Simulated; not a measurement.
Results of PBEsol (plane waves, PAW) for chalcopyrite CdSnAs₂.

Run with plane-wave cutoff 520 eV, 8×8×8 k mesh, Fermi–Dirac smearing 0.01 eV, scalar-relativistic PAW data made under PBE.

Response to compression and expansion (c/a hardly changes):

Shape and atoms are relaxed at each volume.

```json
[
 {"V (Å³/atom)": "26.828", "P (GPa)": "2.45", "direct gap at Γ (eV)": "0.110"},
 {"V (Å³/atom)": "27.387", "P (GPa)": "1.15", "direct gap at Γ (eV)": "0.107"},
 {"V (Å³/atom)": "27.946", "P (GPa)": "-0.01", "direct gap at Γ (eV)": "0.104"},
 {"V (Å³/atom)": "28.505", "P (GPa)": "-1.05", "direct gap at Γ (eV)": "0.102"},
 {"V (Å³/atom)": "29.064", "P (GPa)": "-1.97", "direct gap at Γ (eV)": "0.100"}
]
```

At the equilibrium volume the bands all but touch at a point close to Γ (gap 0.00 eV, with added k points). PBEsol thus gives practically no gap there, and the value at Γ is only the separation of the bands at that point, not a semiconductor's band gap. Real CdSnAs₂ is a narrow-gap semiconductor.

Note: the relaxation could not lower the start's symmetry, so the cell can be a saddle point above a distorted one.

Spin–orbit coupling is not included; it can change band separations this small.
